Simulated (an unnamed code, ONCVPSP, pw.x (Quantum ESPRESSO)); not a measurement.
# pw.x on fcc At: one setting changed

Potential: optimised norm-conserving Vanderbilt (ONCV), ONCVPSP 4.0.1.1 (patched build), PBE; core [Kr] 4d10 4f14, reference 5s2 5p6 5d10 6s2 6p5; waves: 5s+6s: rc 1.35 bohr, ncon 5, nbas 8, qcut 10.6 1/bohr, 2 projectors; 5p+6p: rc 1.70 bohr, ncon 4, nbas 9, qcut 7.9 1/bohr, 2 projectors; 5d: rc 1.80 bohr, ncon 4, nbas 9, qcut 10.3 1/bohr, 1 projector; local part: polynomial inside 0.85 bohr (lpopt 5, dvloc0 3 Ha); core correction: Teter function, fcfact 4, rcfact 1.6.

The reference run (k-mesh 11³, cutoffs 120/480 Ry, Fermi–Dirac 0.01 Ry, mixing_beta 0.4, conv_thr 1e-9, no spin) gives -0.30 GPa at 39.555 Å³/atom, where all-electron LAPW gives -0.04 GPa. This run, with its own iteration cap, changes smearing to mp.

```
&control
  calculation='scf', prefix='x', pseudo_dir='./', outdir='./tmp', tstress=.true., disk_io='none'
/
&system
  ibrav=0, nat=1, ntyp=1, ecutwfc=120, ecutrho=480, nbnd=21,
  occupations='smearing', smearing='mp', degauss=0.01
/
&electrons
  conv_thr=1e-09, mixing_beta=0.4, electron_maxstep=60
/
ATOMIC_SPECIES
At 1.0 At.UPF
CELL_PARAMETERS angstrom
  0.00000000 2.70431409 2.70431409
  2.70431409 0.00000000 2.70431409
  2.70431409 2.70431409 0.00000000
ATOMIC_POSITIONS crystal
At 0.0000 0.0000 0.0000
K_POINTS automatic
11 11 11 0 0 0
```

```bash
pw.x < At.scf.in > At.scf.out
```

How does the run end?

It converges in 7 iterations; the free energy moves by +46.6 meV/atom and the pressure by -0.39 GPa. This scheme is built to cancel the term in the square of the width that Fermi–Dirac smearing leaves in the F of a metal.

```
Message from routine setup:
     using ibrav=0 with symmetry is DISCOURAGED, use correct ibrav instead
     lattice parameter (alat)  =       7.2272  a.u.
     unit-cell volume          =     266.9304 (a.u.)^3
     number of electrons       =        25.00
     number of Kohn-Sham states=           21
     kinetic-energy cutoff     =     120.0000  Ry
     charge density cutoff     =     480.0000  Ry
     scf convergence threshold =      1.0E-09
     Exchange-correlation= PBE
     number of k points=    56  Methfessel-Paxton smearing, width (Ry)=  0.0100
     iteration #  1     ecut=   120.00 Ry     beta= 0.40
     c_bands:  1 eigenvalues not converged
     c_bands:  1 eigenvalues not converged
     c_bands:  1 eigenvalues not converged
     [... 14 repeated lines left out ...]
     total energy              =    -566.01563563 Ry
     estimated scf accuracy    <       0.00105684 Ry
     iteration #  2     ecut=   120.00 Ry     beta= 0.40
     total energy              =    -566.01569410 Ry
     estimated scf accuracy    <       0.00023284 Ry
     iteration #  3     ecut=   120.00 Ry     beta= 0.40
     total energy              =    -566.01571882 Ry
     estimated scf accuracy    <       0.00001379 Ry
     iteration #  4     ecut=   120.00 Ry     beta= 0.40
     total energy              =    -566.01572124 Ry
     estimated scf accuracy    <       0.00000039 Ry
     iteration #  5     ecut=   120.00 Ry     beta= 0.40
     total energy              =    -566.01572130 Ry
     estimated scf accuracy    <       0.00000038 Ry
     iteration #  6     ecut=   120.00 Ry     beta= 0.40
     total energy              =    -566.01572141 Ry
     estimated scf accuracy    <          7.3E-09 Ry
     iteration #  7     ecut=   120.00 Ry     beta= 0.40
     the Fermi energy is     9.5223 ev
!    total energy              =    -566.01572141 Ry
     estimated scf accuracy    <          1.6E-10 Ry
     smearing contrib. (-TS)   =       0.00016490 Ry
     The total energy is F=E-TS. E is the sum of the following terms:
     one-electron contribution =    -374.95543528 Ry
     hartree contribution      =     173.25938915 Ry
     xc contribution           =     -83.95709800 Ry
     ewald contribution        =    -280.36274218 Ry
     convergence has been achieved in   7 iterations
          total   stress  (Ry/bohr**3)                   (kbar)     P=       -6.88
     Message from routine punch:
     Nothing written, as per user request (disk_io='none')
```

The run took about 2.3 min on one core of a shared host (Neoverse-V2, 96 threads, 742 GiB, load 88).

Quantum ESPRESSO was version 7.5.
